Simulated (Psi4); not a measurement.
**AlH2ClO (SMILES [OH][AlH][Cl]) at M06-L/aug-cc-pVDZ**

Aim: the vertical ionisation energy of AlH2ClO at M06-L/aug-cc-pVDZ, from 2 runs. 

The results are computed with Psi4 1.11.

## Step 1: Starting point

AlH2ClO: 5 atoms, total charge 0, spin state singlet. SMILES: `[OH][AlH][Cl]`. Geometry: relaxed at PBE0-D4/def2-TZVP. This is one conformer, not always the lowest.

Bond lengths: O1–Al2 1.684 Å, Al2–Cl3 2.096 Å, O1–H4 0.956 Å, Al2–H5 1.563 Å. Angles: O1–Al2–Cl3 119.8°, O1–Al2–H5 119.3°, Cl3–Al2–H5 120.9°, Al2–O1–H4 124.3°.

## Step 2: The energy at M06-L/aug-cc-pVDZ

run.py

```python
import numpy as np
from ase.calculators.psi4 import Psi4
from ase import Atoms

mol = Atoms(['O', 'Al', 'Cl', 'H', 'H'], positions=[
    [-1.110100, 0.370900, -0.514400],
    [0.431000, 0.184900, 0.137500],
    [1.114900, -1.725400, 0.662800],
    [-1.719500, -0.349100, -0.669500],
    [1.333500, 1.445000, 0.342200],
])
calc = Psi4(atoms=mol, method='m06-l', basis='aug-cc-pVDZ', memory='1600MB', num_threads=1, charge=0, multiplicity=1, label='psi4-calc')
calc.psi4.set_options({'puream': True, 'e_convergence': 1e-09, 'd_convergence': 1e-08, 'scf_type': 'pk', 'dft_radial_points': 99, 'dft_spherical_points': 590})
mol.calc = calc

print(f'energy: {mol.get_potential_energy():.6f} eV')
```

Command:

```
$ python run.py
```

psi4-calc.dat:

```text
[...]
  Running in c1 symmetry.
[...]
  Nuclear repulsion =  129.301590769676494
[...]
  Multiplicity = 1
[...]
  Nalpha       = 20
  Nbeta        = 20
[...]
    Number of basis functions: 95
[...]
   @RKS iter   1:  -778.88013667646578   -2.71967e-01   9.08906e-03 ADIIS/DIIS
[...]
   @RKS iter  12:  -779.17581430886014   -1.36424e-12   6.61108e-09 DIIS
[...]
    Orbital Energies [Eh]
    ---------------------
    Doubly Occupied:
       1A   -101.179039     2A    -55.818435     3A    -18.977587
       4A     -9.402458     5A     -7.106114     6A     -7.101998
       7A     -7.101196     8A     -4.146105     9A     -2.656510
      10A     -2.652227    11A     -2.648086    12A     -0.969797
      13A     -0.782619    14A     -0.482939    15A     -0.391344
      16A     -0.331555    17A     -0.316116    18A     -0.312929
      19A     -0.296751    20A     -0.293933
[...]
  @RKS Final Energy:  -779.17581430886014
   => Energetics <=
    Nuclear Repulsion Energy =            129.3015907696764941
    One-Electron Energy =               -1335.3947421247560214
    Two-Electron Energy =                 483.2691574243983723
    DFT Exchange-Correlation Energy =     -56.3518203781790490
    Empirical Dispersion Energy =           0.0000000000000000
    VV10 Nonlocal Energy =                  0.0000000000000000
    Total Energy =                       -779.1758143088601400
[...]
 Multipole Moments:
 ------------------------------------------------------------------------------------
     Multipole            Electronic (a.u.)      Nuclear  (a.u.)        Total (a.u.)
 ------------------------------------------------------------------------------------
 L = 1.  Multiply by 2.5417464519 to convert [e a0] to [Debye]
 Dipole X            :          1.5468306           -1.8025124           -0.2556818
 Dipole Y            :         -2.4036046            2.4594517            0.0558472
 Dipole Z            :          0.9409237           -1.0520314           -0.1111077
 Magnitude           :                                                    0.2843185
[...]
```

Standard output:

```text
energy: -21202.453864 eV
```

Run time: 23 s. Hardware: 1 thread of Intel Xeon 6975P-C (Granite Rapids), shared host; peak memory 0.94 GiB.

## Step 3: The doublet cation: energy and forces at UM06-L/aug-cc-pVDZ

input.json

```json
{
  "schema_name": "qcschema_input",
  "schema_version": 1,
  "molecule": {
    "schema_name": "qcschema_molecule",
    "schema_version": 2,
    "symbols": ["O", "Al", "Cl", "H", "H"],
    "geometry": [-2.09778497, 0.70089942, -0.97207512, 0.81447196, 0.34941036, 0.25983734, 2.10685566, -3.26053346, 1.25251048, -3.24938407, -0.65970339, -1.26517164, 2.51994979, 2.73065425, 0.64666428],
    "molecular_charge": 1,
    "molecular_multiplicity": 2,
    "fix_symmetry": "c1"
  },
  "driver": "gradient",
  "model": {
    "method": "m06-l",
    "basis": "aug-cc-pVDZ"
  },
  "keywords": {
    "reference": "uks",
    "puream": true,
    "e_convergence": 1e-09,
    "d_convergence": 1e-08,
    "scf_type": "pk",
    "dft_radial_points": 99,
    "dft_spherical_points": 590,
    "maxiter": 200
  }
}
```

Command:

```
$ psi4 --qcschema input.json -n 1 --memory 1600MB
```

stdout:

```text
[...]
  Running in c1 symmetry.
[...]
  Nuclear repulsion =  129.301590710630848
[...]
  Multiplicity = 2
[...]
  Nalpha       = 20
  Nbeta        = 19
[...]
    Number of basis functions: 95
[...]
   @UKS iter   1:  -778.43243706187866    1.75733e-01   8.93923e-03 ADIIS/DIIS
[...]
   @UKS iter  33:  -778.76393022025161   -1.13687e-12   3.22699e-09 DIIS
[...]
   @S^2 Observed:                7.562042984E-01
[...]
    Orbital Energies [Eh]
    ---------------------
    Alpha Occupied:
       1A   -101.465845     2A    -56.076763     3A    -19.257245
       4A     -9.685677     5A     -7.393476     6A     -7.387279
       7A     -7.382392     8A     -4.402886     9A     -2.912331
      10A     -2.908988    11A     -2.905949    12A     -1.243628
      13A     -1.057194    14A     -0.740937    15A     -0.647468
      16A     -0.600815    17A     -0.579685    18A     -0.570651
      19A     -0.566553    20A     -0.555912
    Alpha Virtual:
      21A     -0.256372    22A     -0.240262    23A     -0.180632
      24A     -0.140445    25A     -0.120080    26A     -0.106227
[...]
  @UKS Final Energy:  -778.76393022025161
   => Energetics <=
    Nuclear Repulsion Energy =            129.3015907106308475
    One-Electron Energy =               -1324.8019126256212985
    Two-Electron Energy =                 472.7436194953027098
    DFT Exchange-Correlation Energy =     -56.0072278005637472
    Empirical Dispersion Energy =           0.0000000000000000
    VV10 Nonlocal Energy =                  0.0000000000000000
    Total Energy =                       -778.7639302202516092
[...]
 Multipole Moments:
 ------------------------------------------------------------------------------------
     Multipole            Electronic (a.u.)      Nuclear  (a.u.)        Total (a.u.)
 ------------------------------------------------------------------------------------
 L = 1.  Multiply by 2.5417464519 to convert [e a0] to [Debye]
 Dipole X            :          1.5668803           -1.8025124           -0.2356321
 Dipole Y            :         -1.9875651            2.4594517            0.4718867
 Dipole Z            :          0.8471625           -1.0520314           -0.2048689
 Magnitude           :                                                    0.5658363
[...]
  -Total Gradient:
     Atom            X                  Y                   Z
    ------   -----------------  -----------------  -----------------
       1        0.017816546967    -0.004205421476     0.007662966025
       2       -0.018538427835    -0.010794914439    -0.003137902122
       3       -0.003932481373     0.012140718014    -0.003894951632
       4        0.011836425418     0.007033620204     0.003179671879
       5       -0.006879172215    -0.004186139317    -0.003672132153
[...]
```

The result, in JSON:

```text
{
 "driver": "gradient",
 "model": {
  "method": "m06-l",
  "basis": "aug-cc-pVDZ"
 },
 "success": true,
 "return_result": [0.01781654696723617, -0.004205421475622528, 0.007662966024853807, -0.018538427835462765, -0.01079491443910872, -0.0031379021220202877, -0.003932481373287236, 0.012140718013857743, -0.0038949516322687866, 0.011836425418401575, 0.007033620204353885, 0.003179671878904014, -0.006879172214957971, -0.004186139317469639, -0.0036721321533457214],
 "properties": {
  "calcinfo_nbasis": 95,
  "calcinfo_nmo": 95,
  "calcinfo_nalpha": 20,
  "calcinfo_nbeta": 19,
  "calcinfo_natom": 5,
  "nuclear_repulsion_energy": 129.30159071063085,
  "return_energy": -778.7639302202516,
  "return_gradient": [0.01781654696723617, -0.004205421475622528, 0.007662966024853807, -0.018538427835462765, -0.01079491443910872, -0.0031379021220202877, -0.003932481373287236, 0.012140718013857743, -0.0038949516322687866, 0.011836425418401575, 0.007033620204353885, 0.003179671878904014, -0.006879172214957971, -0.004186139317469639, -0.0036721321533457214],
  "scf_one_electron_energy": -1324.8019126256213,
  "scf_two_electron_energy": 472.7436194953027,
  "scf_xc_energy": -56.00722780056375,
  "scf_dipole_moment": [-0.2356321163915922, 0.4718866517407274, -0.20486890390189516],
  "scf_total_energy": -778.7639302202516,
  "scf_total_gradient": [0.01781654696723617, -0.004205421475622528, 0.007662966024853807, -0.018538427835462765, -0.01079491443910872, -0.0031379021220202877, -0.003932481373287236, 0.012140718013857743, -0.0038949516322687866, 0.011836425418401575, 0.007033620204353885, 0.003179671878904014, -0.006879172214957971, -0.004186139317469639, -0.0036721321533457214],
  "scf_iterations": 33
 }
}
```

Wall time 85 s (1 thread of Intel Xeon 6975P-C (Granite Rapids), shared host); peak memory 0.92 GiB.

## Step 4: Outcome

Level: M06-L/aug-cc-pVDZ.

```
                                          quantity          value
                     singlet AlH2ClO: total energy  -779.17581 Eh
                    singlet AlH2ClO: dipole moment         0.72 D
                      singlet AlH2ClO: HOMO energy       -8.00 eV
                      singlet AlH2ClO: LUMO energy       -1.10 eV
                    singlet AlH2ClO: HOMO–LUMO gap        6.90 eV
                      doublet cation: total energy  -778.76393 Eh
doublet cation: HOMO energy (highest over α and β)      -14.57 eV
 doublet cation: LUMO energy (lowest over α and β)      -14.33 eV
                              doublet cation: ⟨S²⟩          0.756
          doublet cation: largest force on an atom     1.115 eV/Å
vertical ionisation energy (to the doublet cation)      11.208 eV
```

What this shows: The vertical ionisation energy comes to 11.21 eV (258 kcal/mol). −ε(HOMO) before ionisation, 8.00 eV, is 3.21 eV below this ionisation energy.
